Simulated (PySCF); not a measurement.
# One shape, several levels: C4H9Cl (1-chlorobutane)

We compute a comparison of 3 runs (PBE/6-31G*, SVWN5/6-31G*, CCSD(T)/6-31G*) of C4H9Cl (1-chlorobutane). 

The calculation is run with PySCF 2.14.0.

1 further run of the same task is left out (set aside as unsound or not needed).

**1. The structure to begin with**

The species is C4H9Cl (14 atoms), meant as a singlet with charge 0. As SMILES, `CCCCCl`. The C1–H6 distance was set to 1.422 Å, away from the relaxed value.

Bond lengths: C1–C2 1.518 Å, C2–C3 1.519 Å, C3–C4 1.510 Å, C4–Cl5 1.790 Å, C1–H7 1.093 Å, C1–H8 1.092 Å, C2–H9 1.094 Å, C2–H10 1.096 Å, C3–H11 1.095 Å, C3–H12 1.098 Å, C4–H13 1.091 Å, C4–H14 1.089 Å. Some angles: C1–C2–C3 112.5°, C2–C3–C4 114.4°, C3–C4–Cl5 112.2°, C1–C2–H9 109.9°, C1–C2–H10 109.8°, C3–C2–H9 109.1°, C3–C2–H10 109.1°, C2–C1–H7 111.1°, C2–C1–H8 111.4°, C2–C3–H11 110.1°. A long bond or contact: C1–H6 1.422 Å.

**2. The energy at PBE/6-31G(d) (spherical functions) (run 1)**

Input file run.py:

```python
from pyscf import gto, dft

mol = gto.Mole()
mol.atom = [
    ('C', (-1.399775, 1.028971, 0.832294)),
    ('C', (-0.494475, 0.677971, -0.335006)),
    ('C', (0.677825, -0.194029, 0.080294)),
    ('C', (1.598425, -0.582029, -1.052606)),
    ('Cl', (2.447825, 0.830971, -1.749806)),
    ('H', (-1.939800, -0.138700, 1.438100)),
    ('H', (-0.851675, 1.576771, 1.603794)),
    ('H', (-2.236175, 1.654571, 0.513694)),
    ('H', (-0.113675, 1.592571, -0.798506)),
    ('H', (-1.071075, 0.158271, -1.109306)),
    ('H', (1.260125, 0.306071, 0.861294)),
    ('H', (0.302225, -1.126529, 0.521394)),
    ('H', (1.050225, -1.044129, -1.874606)),
    ('H', (2.377125, -1.266829, -0.719706)),
]
mol.spin = 0
mol.basis = '6-31g*'
mol.verbose = 3
mol.max_memory = 1860
mol.build()

mf = dft.RKS(mol)
mf.xc = 'pbe'
mf.grids.level = 5
mf.conv_tol = 1e-10
mf.kernel()
if not mf.converged:
    mf = mf.newton().run(mf.mo_coeff, mf.mo_occ)

etot = mf.e_tot
print('E(%s) = %.9f' % ('PBE', etot))
```

On the command line:

```bash
$ OMP_NUM_THREADS=1 python run.py
```

Standard output:

```text
converged SCF energy = -617.572439537024
E(PBE) = -617.572439537
```

It took 44 s on 1 thread of Intel Xeon at 2.70GHz, shared host; peak memory 0.48 GiB.

**3. The energy at SVWN5/6-31G(d) (spherical functions) (run 2)**

Input file job.py:

```python
from pyscf import gto, dft

molecule = gto.Mole()
molecule.atom = [
    ('C', (-1.399775, 1.028971, 0.832294)),
    ('C', (-0.494475, 0.677971, -0.335006)),
    ('C', (0.677825, -0.194029, 0.080294)),
    ('C', (1.598425, -0.582029, -1.052606)),
    ('Cl', (2.447825, 0.830971, -1.749806)),
    ('H', (-1.939800, -0.138700, 1.438100)),
    ('H', (-0.851675, 1.576771, 1.603794)),
    ('H', (-2.236175, 1.654571, 0.513694)),
    ('H', (-0.113675, 1.592571, -0.798506)),
    ('H', (-1.071075, 0.158271, -1.109306)),
    ('H', (1.260125, 0.306071, 0.861294)),
    ('H', (0.302225, -1.126529, 0.521394)),
    ('H', (1.050225, -1.044129, -1.874606)),
    ('H', (2.377125, -1.266829, -0.719706)),
]
molecule.spin = 0
molecule.basis = '6-31g*'
molecule.max_memory = 1860
molecule.verbose = 3
molecule.build()

ks = dft.RKS(molecule)
ks.xc = 'svwn'
ks.grids.level = 5
ks.conv_tol = 1e-10
ks.kernel()
if not ks.converged:
    ks = ks.newton().run(ks.mo_coeff, ks.mo_occ)

e_final = ks.e_tot
print(f'total energy: {e_final:.8f} hartree')
```

On the command line:

```bash
$ OMP_NUM_THREADS=1 python job.py
```

Standard output:

```text
converged SCF energy = -614.991506760249
total energy: -614.99150676 hartree
```

Run time: 23 s. Hardware: 1 thread of Intel Xeon at 2.70GHz, shared host; peak memory 0.32 GiB.

**4. The energy at CCSD(T)/6-31G(d) (spherical functions) (run 3)**

Input file job.py:

```python
from pyscf import gto, scf, cc

molecule = gto.M(
    atom='''
C       -1.399775       1.028971       0.832294
C       -0.494475       0.677971      -0.335006
C        0.677825      -0.194029       0.080294
C        1.598425      -0.582029      -1.052606
Cl       2.447825       0.830971      -1.749806
H       -1.939800      -0.138700       1.438100
H       -0.851675       1.576771       1.603794
H       -2.236175       1.654571       0.513694
H       -0.113675       1.592571      -0.798506
H       -1.071075       0.158271      -1.109306
H        1.260125       0.306071       0.861294
H        0.302225      -1.126529       0.521394
H        1.050225      -1.044129      -1.874606
H        2.377125      -1.266829      -0.719706
''',
    max_memory=1860,
    charge=0,
    verbose=3,
    basis='6-31g*',
)

mf = scf.RHF(molecule)
mf.conv_tol = 1e-10
mf.kernel()
if not mf.converged:
    mf = mf.newton().run(mf.mo_coeff, mf.mo_occ)

mycc = cc.CCSD(mf, frozen=9)
mycc.kernel()
e_t = mycc.ccsd_t()
energy = mycc.e_tot + e_t
print('E(%s) = %.9f' % ('CCSD(T)', energy))
```

On the command line:

```bash
$ OMP_NUM_THREADS=1 python job.py
```

Standard output:

```text
converged SCF energy = -616.155736242077
E(CCSD) = -616.8748129707337  E_corr = -0.7190767286571513
CCSD(T) correction = -0.0204294932826198
E(CCSD(T)) = -616.895242464
```

Run time: 50 s. Hardware: 1 thread of Intel Xeon at 2.70GHz, shared host; peak memory 0.54 GiB.

**5. All runs side by side**

```tsv
run	level	integration grid	frozen core orbitals	energy (Eh)	dipole moment (D) of the reference	HOMO energy (eV)	LUMO energy (eV)	wall time
1	PBE/6-31G* (spherical functions)	5	–	-617.572440	1.69	-6.70	0.17	44 s
2	SVWN5/6-31G* (spherical functions)	5	–	-614.991507	1.77	-6.76	-0.01	23 s
3	CCSD(T)/6-31G* (spherical functions)	–	9	-616.895242	1.84	-11.54	5.49	50 s
```

**6. What came out**

```
                                          quantity          value
                               run 3: total energy  -616.89524 Eh
       run 3: dipole moment (Hartree–Fock density)         1.84 D
        run 3: HOMO energy (Hartree–Fock orbitals)      -11.54 eV
        run 3: LUMO energy (Hartree–Fock orbitals)        5.49 eV
      run 3: HOMO–LUMO gap (Hartree–Fock orbitals)       17.02 eV
run 3: correlation energy (9 core orbitals frozen)     -739.5 mEh
                             run 3: (T) correction     -20.43 mEh
                              run 3: T1 diagnostic          0.009
```

**Reading.** Totals of different functionals can't be ranked against each other. All runs together took 1.9 min, the longest 50 s.
